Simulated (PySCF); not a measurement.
# CH6NSi (SMILES NC[SiH2]): a chain of runs, part 4 of 4

PySCF 2.14.0. The steps go on from the part before.

**7. A single-point energy at UMP2/BFD-VTZ (core potential) (run 6)**

run.py

```python
from pyscf import gto, mp

mol = gto.Mole()
mol.atom = [
    ('N', (-0.922310, 0.605150, -0.873760)),
    ('C', (0.285840, 0.489560, -0.067900)),
    ('Si', (0.039820, -0.838730, 1.272390)),
    ('H', (-1.101120, -0.264730, -1.363860)),
    ('H', (-0.823570, 1.334660, -1.572910)),
    ('H', (0.468760, 1.462400, 0.394230)),
    ('H', (1.182050, 0.258350, -0.671740)),
    ('H', (-0.303570, -2.135920, 0.697540)),
    ('H', (1.174100, -0.910740, 2.186000)),
]
mol.spin = 1
mol.verbose = 3
mol.max_memory = 1860
mol.basis = 'bfd-vtz'
mol.ecp = {'N': 'bfd', 'C': 'bfd', 'Si': 'bfd', 'H': 'bfd'}
mol.build()

mf = mol.UHF()
mf.kernel()
if not mf.converged:
    mf = mf.newton().run(mf.mo_coeff, mf.mo_occ)

pt = mp.MP2(mf).run()
e_final = pt.e_tot
print('E = %.10f Eh' % e_final)
mf.analyze()
```

Command:

```
$ OMP_NUM_THREADS=1 python run.py
```

The program printed:

```text
converged SCF energy = -22.4743730116298  <S^2> = 0.75493609  2S+1 = 2.00493
E(UMP2) = -22.9765077135408  E_corr = -0.502134701910985
E(SCS-UMP2) = -22.9850666146178  E_corr = -0.510693602987973
E = -22.9765077135 Eh
**** MO energy ****
                             alpha | beta                alpha | beta
MO #1   energy= -1.17630914889646  | -1.17596687548597  occ= 1 | 1
MO #2   energy= -0.895853672448593 | -0.890981735461266 occ= 1 | 1
MO #3   energy= -0.711967355057573 | -0.68609456608637  occ= 1 | 1
MO #4   energy= -0.65237619952199  | -0.635775738633059 occ= 1 | 1
MO #5   energy= -0.615262582497948 | -0.610101721345466 occ= 1 | 1
MO #6   energy= -0.557056626315694 | -0.554254124529137 occ= 1 | 1
MO #7   energy= -0.489118906021727 | -0.481749546325236 occ= 1 | 1
MO #8   energy= -0.457030127869315 | -0.453253075676603 occ= 1 | 1
MO #9   energy= -0.3901113127096   | -0.38638427796613  occ= 1 | 1
MO #10  energy= -0.315986114021513 | 0.0589077012769001 occ= 1 | 0
MO #11  energy= 0.122759964543511  | 0.134299256273978  occ= 0 | 0
MO #12  energy= 0.157537791504792  | 0.163656120559871  occ= 0 | 0
MO #13  energy= 0.179262591357104  | 0.207343394184845  occ= 0 | 0
MO #14  energy= 0.206943275863221  | 0.222181993837977  occ= 0 | 0
MO #15  energy= 0.239219480317385  | 0.258653628617897  occ= 0 | 0
MO #16  energy= 0.248236377871586  | 0.277788751906137  occ= 0 | 0
MO #17  energy= 0.268724931788859  | 0.28786154043577   occ= 0 | 0
MO #18  energy= 0.299757690325885  | 0.305726076456992  occ= 0 | 0
MO #19  energy= 0.311993447946444  | 0.329502299773908  occ= 0 | 0
MO #20  energy= 0.322230240518121  | 0.342744019165641  occ= 0 | 0
MO #21  energy= 0.331507878341467  | 0.349193240811224  occ= 0 | 0
MO #22  energy= 0.410077988710785  | 0.424026565246003  occ= 0 | 0
MO #23  energy= 0.42352095640579   | 0.43997471837202   occ= 0 | 0
MO #24  energy= 0.446971374583838  | 0.469041996352769  occ= 0 | 0
MO #25  energy= 0.463246639487845  | 0.487093630950218  occ= 0 | 0
MO #26  energy= 0.51607897633784   | 0.518629885164044  occ= 0 | 0
MO #27  energy= 0.532408811428721  | 0.545177677189538  occ= 0 | 0
MO #28  energy= 0.568468099414948  | 0.582497343856042  occ= 0 | 0
MO #29  energy= 0.584215401671934  | 0.5945052426763    occ= 0 | 0
MO #30  energy= 0.66503046683257   | 0.669577096135118  occ= 0 | 0
MO #31  energy= 0.705618329794819  | 0.70756490443535   occ= 0 | 0
MO #32  energy= 0.731447190129574  | 0.740855320369236  occ= 0 | 0
MO #33  energy= 0.777669141309282  | 0.783791924296431  occ= 0 | 0
MO #34  energy= 0.807898726934519  | 0.809443535059592  occ= 0 | 0
MO #35  energy= 0.821541681884176  | 0.826133893820404  occ= 0 | 0
MO #36  energy= 0.859340106617216  | 0.862439525374665  occ= 0 | 0
MO #37  energy= 0.874792202697039  | 0.875491699753103  occ= 0 | 0
MO #38  energy= 0.922792418506777  | 0.93057521839038   occ= 0 | 0
MO #39  energy= 0.959470974834762  | 0.966128401509737  occ= 0 | 0
MO #40  energy= 0.965525458275315  | 0.971262991037131  occ= 0 | 0
MO #41  energy= 0.970705020180105  | 0.985147653861735  occ= 0 | 0
MO #42  energy= 0.987107107982975  | 0.998734601122472  occ= 0 | 0
MO #43  energy= 1.00748890645745   | 1.04512181770054   occ= 0 | 0
MO #44  energy= 1.04884831513192   | 1.06412382243193   occ= 0 | 0
MO #45  energy= 1.06218023020891   | 1.07877873530387   occ= 0 | 0
MO #46  energy= 1.094794803623     | 1.10829002437747   occ= 0 | 0
MO #47  energy= 1.13363732260973   | 1.13886467387343   occ= 0 | 0
MO #48  energy= 1.15937958112698   | 1.17519555536446   occ= 0 | 0
MO #49  energy= 1.18177001358469   | 1.19210396260985   occ= 0 | 0
MO #50  energy= 1.23673250725529   | 1.24365065159245   occ= 0 | 0
MO #51  energy= 1.25502411917477   | 1.27196404280848   occ= 0 | 0
MO #52  energy= 1.27281372175899   | 1.29079950750616   occ= 0 | 0
MO #53  energy= 1.30778210005203   | 1.32896469681179   occ= 0 | 0
MO #54  energy= 1.34686269059272   | 1.36026673136501   occ= 0 | 0
MO #55  energy= 1.37594531125674   | 1.38226345732389   occ= 0 | 0
MO #56  energy= 1.37655002758237   | 1.38419586045723   occ= 0 | 0
MO #57  energy= 1.40148357371601   | 1.41039432870677   occ= 0 | 0
MO #58  energy= 1.43819076032207   | 1.44099524972356   occ= 0 | 0
MO #59  energy= 1.46538289906406   | 1.46892723407064   occ= 0 | 0
MO #60  energy= 1.51393176774608   | 1.51999306724691   occ= 0 | 0
MO #61  energy= 1.52871430057932   | 1.54088329676961   occ= 0 | 0
MO #62  energy= 1.56679782895869   | 1.57541735869642   occ= 0 | 0
MO #63  energy= 1.5722483976522    | 1.5773308035811    occ= 0 | 0
MO #64  energy= 1.60353673766722   | 1.61585542689833   occ= 0 | 0
MO #65  energy= 1.67318777012764   | 1.67915803969806   occ= 0 | 0
MO #66  energy= 1.6843452385671    | 1.69262273194196   occ= 0 | 0
MO #67  energy= 1.70570437446559   | 1.70992107344234   occ= 0 | 0
MO #68  energy= 1.73506241927073   | 1.74545271680157   occ= 0 | 0
MO #69  energy= 1.74917461221839   | 1.75655907219516   occ= 0 | 0
MO #70  energy= 1.84688679695997   | 1.85551531453727   occ= 0 | 0
MO #71  energy= 1.8624360512343    | 1.86844593162116   occ= 0 | 0
MO #72  energy= 1.88893610844178   | 1.8918933634596    occ= 0 | 0
MO #73  energy= 1.90447024314755   | 1.91284948524778   occ= 0 | 0
MO #74  energy= 1.93411707475859   | 1.9355377389341    occ= 0 | 0
MO #75  energy= 1.9851548095737    | 1.98755153397725   occ= 0 | 0
MO #76  energy= 2.03695095306687   | 2.04101871713846   occ= 0 | 0
MO #77  energy= 2.09061485237368   | 2.09326195202569   occ= 0 | 0
MO #78  energy= 2.09984659046138   | 2.10180273751957   occ= 0 | 0
MO #79  energy= 2.20053352659008   | 2.20257113597792   occ= 0 | 0
MO #80  energy= 2.21742310993159   | 2.21910595194671   occ= 0 | 0
MO #81  energy= 2.24763870335483   | 2.25096099898747   occ= 0 | 0
MO #82  energy= 2.31573384245606   | 2.31912407645943   occ= 0 | 0
MO #83  energy= 2.37748840978469   | 2.37848267380075   occ= 0 | 0
MO #84  energy= 2.55895491067108   | 2.56008493393808   occ= 0 | 0
MO #85  energy= 2.73039787796712   | 2.73180156560618   occ= 0 | 0
MO #86  energy= 2.74454000485254   | 2.74619175983394   occ= 0 | 0
MO #87  energy= 2.90922194338795   | 2.9100330117533    occ= 0 | 0
MO #88  energy= 3.06948859412719   | 3.0697297879429    occ= 0 | 0
MO #89  energy= 3.08541731621612   | 3.08562509130021   occ= 0 | 0
MO #90  energy= 3.13786400050849   | 3.13892345130393   occ= 0 | 0
MO #91  energy= 3.14194782858037   | 3.14295801335261   occ= 0 | 0
MO #92  energy= 3.19853622682811   | 3.20016527705175   occ= 0 | 0
MO #93  energy= 3.21160762504066   | 3.21339305643953   occ= 0 | 0
MO #94  energy= 3.21955656196201   | 3.22059338350932   occ= 0 | 0
MO #95  energy= 3.23987921883398   | 3.24128177018976   occ= 0 | 0
MO #96  energy= 3.30398089396774   | 3.30492821298463   occ= 0 | 0
MO #97  energy= 3.32547046991969   | 3.32599432146888   occ= 0 | 0
MO #98  energy= 3.34161226293029   | 3.34365857141065   occ= 0 | 0
MO #99  energy= 3.35028514844522   | 3.35149335129007   occ= 0 | 0
MO #100 energy= 3.40926711399162   | 3.41108721894694   occ= 0 | 0
MO #101 energy= 3.4651444451233    | 3.46614385192684   occ= 0 | 0
MO #102 energy= 3.51277492748564   | 3.51365215931319   occ= 0 | 0
MO #103 energy= 3.56324808356338   | 3.56438323793854   occ= 0 | 0
MO #104 energy= 3.59686508920554   | 3.59731376631711   occ= 0 | 0
MO #105 energy= 3.6224018339479    | 3.62363189609451   occ= 0 | 0
MO #106 energy= 3.64570132797092   | 3.64818157557327   occ= 0 | 0
MO #107 energy= 3.65715596747285   | 3.65858306544761   occ= 0 | 0
MO #108 energy= 3.70535738855925   | 3.70769934339269   occ= 0 | 0
MO #109 energy= 3.71218515397226   | 3.71409361861548   occ= 0 | 0
MO #110 energy= 3.73111146864583   | 3.73247254092166   occ= 0 | 0
MO #111 energy= 3.75590748678844   | 3.75799779768216   occ= 0 | 0
MO #112 energy= 3.79944772509905   | 3.80030075173708   occ= 0 | 0
MO #113 energy= 3.80802665099065   | 3.80928725739574   occ= 0 | 0
MO #114 energy= 3.85376366674348   | 3.85459139884726   occ= 0 | 0
MO #115 energy= 3.86723182804463   | 3.86833203318147   occ= 0 | 0
MO #116 energy= 3.9146597375171    | 3.91556278102489   occ= 0 | 0
MO #117 energy= 3.93480912043441   | 3.93586422852631   occ= 0 | 0
MO #118 energy= 4.00472246041517   | 4.00680470590118   occ= 0 | 0
MO #119 energy= 4.07916337544197   | 4.08024375802977   occ= 0 | 0
MO #120 energy= 4.10075264246224   | 4.10176850807902   occ= 0 | 0
MO #121 energy= 4.16958266141041   | 4.17023858451211   occ= 0 | 0
MO #122 energy= 4.18809300986462   | 4.18828963179225   occ= 0 | 0
MO #123 energy= 4.25637639269682   | 4.25658751398494   occ= 0 | 0
MO #124 energy= 4.4627903458056    | 4.46296910046749   occ= 0 | 0
MO #125 energy= 4.50544272717615   | 4.50563389361957   occ= 0 | 0
MO #126 energy= 4.57417978637277   | 4.57456030131283   occ= 0 | 0
MO #127 energy= 4.61768742062953   | 4.61806564844596   occ= 0 | 0
MO #128 energy= 4.72549198610629   | 4.72593335929752   occ= 0 | 0
MO #129 energy= 4.74054426448304   | 4.74089915121459   occ= 0 | 0
MO #130 energy= 4.78782451085877   | 4.78820677101444   occ= 0 | 0
MO #131 energy= 4.89165290429551   | 4.89244911345971   occ= 0 | 0
MO #132 energy= 4.92862540160633   | 4.92924083438252   occ= 0 | 0
MO #133 energy= 4.97667954077557   | 4.97762656687785   occ= 0 | 0
MO #134 energy= 4.99241262947198   | 4.99303053810811   occ= 0 | 0
MO #135 energy= 5.02326297408645   | 5.02380174107404   occ= 0 | 0
MO #136 energy= 5.07432165583151   | 5.07567570917372   occ= 0 | 0
MO #137 energy= 5.11100550852868   | 5.11165206630169   occ= 0 | 0
MO #138 energy= 5.1232937854759    | 5.12431719792511   occ= 0 | 0
MO #139 energy= 5.17641742858279   | 5.17704695140555   occ= 0 | 0
MO #140 energy= 5.22970557339562   | 5.23008778144134   occ= 0 | 0
MO #141 energy= 5.2410185590225    | 5.24157832779822   occ= 0 | 0
MO #142 energy= 5.3435175939964    | 5.34437525206769   occ= 0 | 0
MO #143 energy= 5.3741740096062    | 5.37468468572365   occ= 0 | 0
MO #144 energy= 5.43627376184708   | 5.4365297133903    occ= 0 | 0
MO #145 energy= 5.46456318230973   | 5.46501355354473   occ= 0 | 0
MO #146 energy= 5.50405562912175   | 5.50486812887522   occ= 0 | 0
MO #147 energy= 5.53231604096016   | 5.53277983186541   occ= 0 | 0
MO #148 energy= 5.56312711012947   | 5.56398832219544   occ= 0 | 0
MO #149 energy= 5.6121592967053    | 5.61258970295423   occ= 0 | 0
MO #150 energy= 5.66662332671753   | 5.66739204820227   occ= 0 | 0
MO #151 energy= 5.69285155619399   | 5.69342327185935   occ= 0 | 0
MO #152 energy= 5.73180100479564   | 5.7322428323969    occ= 0 | 0
MO #153 energy= 5.75640848465262   | 5.75712239289548   occ= 0 | 0
MO #154 energy= 5.83671353199862   | 5.84211047924424   occ= 0 | 0
MO #155 energy= 5.95570909723975   | 5.95590527078421   occ= 0 | 0
MO #156 energy= 5.99979385249194   | 5.99999897098782   occ= 0 | 0
MO #157 energy= 6.04379263231669   | 6.04414283432415   occ= 0 | 0
MO #158 energy= 6.18188996580612   | 6.18201469493818   occ= 0 | 0
MO #159 energy= 6.2339382265021    | 6.23440263613536   occ= 0 | 0
MO #160 energy= 6.36966549711651   | 6.36991596416401   occ= 0 | 0
MO #161 energy= 6.54143002827618   | 6.54220521567048   occ= 0 | 0
MO #162 energy= 6.81832609328346   | 6.81850925432829   occ= 0 | 0
MO #163 energy= 7.30767823309767   | 7.30763208448396   occ= 0 | 0
MO #164 energy= 7.95066164681812   | 7.9510215480833    occ= 0 | 0
MO #165 energy= 9.49667201548601   | 9.49673486214318   occ= 0 | 0

To work with the spin densities directly, `use mulliken_meta_spin()` only printing them here.

 ** Mulliken spin pop alpha/beta on meta-lowdin orthogonal AOs **
 ** Mulliken Spin Density (per atom)  **
spin density of  0 N =     -0.00025
spin density of  1 C =     -0.00846
spin density of  2 Si =      0.99723
spin density of  3 H =      0.00017
spin density of  4 H =     -0.00129
spin density of  5 H =      0.00052
spin density of  6 H =      0.01920
spin density of  7 H =     -0.00298
spin density of  8 H =     -0.00413
 ** Mulliken pop alpha/beta on meta-lowdin orthogonal AOs **
 ** Mulliken atomic charges   ( Nelec_alpha | Nelec_beta ) **
charge of  0N =     -0.52598  (     2.76286      2.76312 )
charge of  1C =     -0.33815  (     2.16484      2.17330 )
charge of  2Si =      0.55023  (     2.22350      1.22627 )
charge of  3H =      0.20495  (     0.39761      0.39744 )
charge of  4H =      0.21151  (     0.39360      0.39489 )
charge of  5H =      0.10939  (     0.44556      0.44505 )
charge of  6H =      0.07824  (     0.47048      0.45128 )
charge of  7H =     -0.14591  (     0.57146      0.57445 )
charge of  8H =     -0.14429  (     0.57008      0.57421 )
Dipole moment(X, Y, Z, Debye):  1.03127,  0.13577, -1.31839
```

Wall time 3.7 min (1 thread of AMD EPYC 9R45 (Zen 5), shared host); peak memory 1.5 GiB.

**8. Summary of results**

The summary covers parts 1 to 4.

| quantity | value |
| --- | --- |
| run 1, UHF/DZVP: total energy at the end | -384.47367 Eh |
| run 1, UHF/DZVP: dipole moment | 3.42 D |
| run 1, UHF/DZVP: HOMO energy (highest over α and β) | -7.55 eV |
| run 1, UHF/DZVP: LUMO energy (lowest over α and β) | 1.83 eV |
| run 1, UHF/DZVP: ⟨S²⟩ | 0.755 |
| run 2, UHF/DZVP: lowest harmonic wavenumber | 2088i cm⁻¹ (imaginary) |
| run 2, UHF/DZVP: highest harmonic wavenumber | 3877 cm⁻¹ |
| run 3, UHF/DZVP: energy at the saddle point | -384.47367 Eh |
| run 4, UHF/DZVP: total energy | -384.62009 Eh |
| run 4, UHF/DZVP: dipole moment | 1.78 D |
| run 4, UHF/DZVP: HOMO energy (highest over α and β) | -8.51 eV |
| run 4, UHF/DZVP: LUMO energy (lowest over α and β) | 1.61 eV |
| run 4, UHF/DZVP: ⟨S²⟩ | 0.754 |
| run 5, UMP2/BFD-VTZ: total energy | -22.85516 Eh |
| run 5, UMP2/BFD-VTZ: dipole moment (Hartree–Fock density) | 3.33 D |
| run 5, UMP2/BFD-VTZ: HOMO energy (Hartree–Fock orbitals) (highest over α and β) | -7.61 eV |
| run 5, UMP2/BFD-VTZ: LUMO energy (Hartree–Fock orbitals) (lowest over α and β) | 1.87 eV |
| run 5, UMP2/BFD-VTZ: correlation energy | -518.8 mEh |
| run 5, UMP2/BFD-VTZ: ⟨S²⟩ of the reference determinant | 0.756 |
| run 6, UMP2/BFD-VTZ: total energy | -22.97651 Eh |
| run 6, UMP2/BFD-VTZ: dipole moment (Hartree–Fock density) | 1.68 D |
| run 6, UMP2/BFD-VTZ: HOMO energy (Hartree–Fock orbitals) (highest over α and β) | -8.60 eV |
| run 6, UMP2/BFD-VTZ: LUMO energy (Hartree–Fock orbitals) (lowest over α and β) | 1.60 eV |
| run 6, UMP2/BFD-VTZ: correlation energy | -502.1 mEh |
| run 6, UMP2/BFD-VTZ: ⟨S²⟩ of the reference determinant | 0.755 |

1 mode is imaginary (lowest 2088i cm⁻¹): a first-order saddle point. Mulliken charges (run 4, UHF/DZVP) run from -0.85 on N1 to +0.40 on Si3. Mulliken charges (run 5, UMP2/BFD-VTZ) of the mean-field density run from -0.60 on C2 to +0.51 on Si3; they depend strongly on the basis.
